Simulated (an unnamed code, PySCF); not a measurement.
The pair A = HCl (SMILES Cl) (first 2 atoms), B = H2S (SMILES S); geometry from B3LYP-D3(BJ)/def2-TZVP.
(charge 0, multiplicity 1):
```xyz
5

Cl     0.55359     0.18616    -0.62661
H      0.47257     0.34889     0.66054
S      0.28024     0.42925     3.03908
H     -0.85093    -0.29505     3.01625
H      1.05026    -0.66217     3.18243
```

Cores are frozen in the correlated methods. CBS: X⁻³ extrapolation of the correlation energy, Hartree–Fock from the larger set. MP2 and its Hartree–Fock in aug-cc-pV(Q+d)Z are density fitted.

The values were computed with the unnamed code (Gaussian orbitals); PySCF for the dispersion terms. Each number belongs to the level named beside it.

The monomers are drawn apart, rigid, along the line of their centres of mass. Counterpoise-corrected interaction energies (kcal/mol):

| level | R = 4.604 Å | R = 5.559 Å |
|---|---|---|
| PBE/def2-TZVPPD | -1.8357 | -0.6624 |
| PBE-D3(BJ)/def2-TZVPPD | -2.1968 | -0.7879 |
| wB97M-V/def2-TZVPPD | -1.7813 | -0.6898 |
| MP2/CBS(aug-cc-pV(T+d)Z, aug-cc-pV(Q+d)Z) + ΔCCSD(T)/aug-cc-pV(T+d)Z | -1.8188 | -0.6884 |

Question: R is the distance of the centres of mass. Find the local exponent m of E ∝ R⁻ᵐ between the two points.

Answer: 
m = ln(E₁/E₂)/ln(R₂/R₁): PBE/def2-TZVPPD 5.4; PBE-D3(BJ)/def2-TZVPPD 5.4; wB97M-V/def2-TZVPPD 5.0; MP2/CBS(aug-cc-pV(T+d)Z, aug-cc-pV(Q+d)Z) + ΔCCSD(T)/aug-cc-pV(T+d)Z 5.2. For scale, two fixed dipoles give m = 3, dipole and quadrupole 4, quadrupoles 5, and dispersion or dipole-induced dipole 6 at long range; at these distances several terms mix, and what is left of overlap and damping shifts m, so it need not match one of them.

The unnamed code is a first-principles code.
